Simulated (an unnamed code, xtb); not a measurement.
**Relative energy of two isomers of C3H3F3**

Structure I: `F/C=C\C(F)F`, a singlet. Structure II: `F/C=C/C(F)F`, a singlet. Both are isolated molecules in the gas phase, relaxed with B3LYP-D3(BJ)/def2-SVP; the shapes shown needn't be the lowest conformers.

I (Å):

```xyz
9

C     0.8312   -0.2594    0.9168
C    -0.1749   -0.9555    1.4405
C    -1.1930   -1.6830    0.6277
F     1.0208   -0.1491   -0.4014
F    -1.1826   -3.0084    0.9468
F    -2.4404   -1.2154    0.9175
H     1.5863    0.2795    1.4960
H    -0.2767   -1.0081    2.5268
H    -1.0266   -1.5840   -0.4571
```

II (Å):

```xyz
9

C     0.8649   -0.5161    1.2104
C    -0.4266   -0.4946    0.8921
C    -1.1952   -1.7419    0.5969
F     1.5497    0.5951    1.4716
F    -0.4165   -2.8474    0.7609
F    -2.2575   -1.8496    1.4441
H     1.4713   -1.4228    1.2812
H    -0.9698    0.4520    0.8361
H    -1.5952   -1.7616   -0.4338
```

Energies in hartree; the thermal terms are from B3LYP-D3(BJ)/def2-SVP harmonic frequencies (ideal gas, rigid rotor, one conformer each, 298.15 K, 1 atm) and include the zero-point energy:

|  | I | II |
| --- | --- | --- |
| E, CCSD(T)/def2-SVP | −414.304150 | −414.303719 |
| E, MP2/def2-SVP | −414.246302 | −414.245878 |
| E, MP2/def2-TZVPP | −415.032752 | −415.032154 |
| zero-point energy | 0.058415 | 0.058230 |
| H(298 K) − E | 0.065090 | 0.064941 |
| G(298 K) − E | 0.028044 | 0.028201 |

Question: Correct the CCSD(T) difference for the basis set by the MP2 change, then work out ΔE, ΔE₀, ΔH and ΔG for I → II in kJ/mol (1 Eh = 2625.50 kJ/mol) and the equilibrium ratio [II]/[I].

Answer: 1. Differences II − I: CCSD(T) +0.000431, MP2 in the small set +0.000424, MP2 in the large set +0.000598 Eh.
2. ΔE = +0.000431 + (+0.000598 − (+0.000424)) = +0.000605 Eh = +1.59 kJ/mol.
3. ΔE₀ = ΔE + ΔZPE = +0.000605 + (−0.000185) Eh = +1.10 kJ/mol.
4. ΔH = ΔE + (−0.000149) Eh = +1.20 kJ/mol.
5. ΔG = ΔE + (+0.000157) Eh = +2.00 kJ/mol, so ΔS = (ΔH − ΔG)/T = −2.7 J/(mol K).
6. kT = 0.9442 mEh, so K = [II]/[I] = exp(−ΔG/kT) = exp(−0.81) ≈ 0.45.

The two are too close for this level to say which is favoured. An error of 4 kJ/mol in ΔG would change K by a factor of 5. Mirror images and further conformers aren't counted.

As drawn, both hold the same kinds of bond in the same numbers.

Other levels gave ΔE = −1.0 (GFN2-xTB); +2.4 (HF/STO-3G, GFN2-xTB geometries); +1.2 (r2SCAN-D4/def2-SVP, GFN2-xTB geometries); +1.1 (B3LYP-D3(BJ)/def2-SVP); +0.9 (HF/def2-SVP); +1.1 (MP2/def2-SVP); +1.1 (CCSD(T)/def2-SVP) kJ/mol. The correlated steps freeze 6 core orbitals. Programs: unnamed code, xtb 6.7.1.

Wall-clock times with 9 atoms in the input: unnamed code (12 runs), 0.67 s to 5 min each. They ran on 2 threads of Intel Xeon at 2.5 GHz (Skylake/Cascade Lake). The times give a sense of scale. The hosts were shared with other jobs. The unnamed code was a development build.
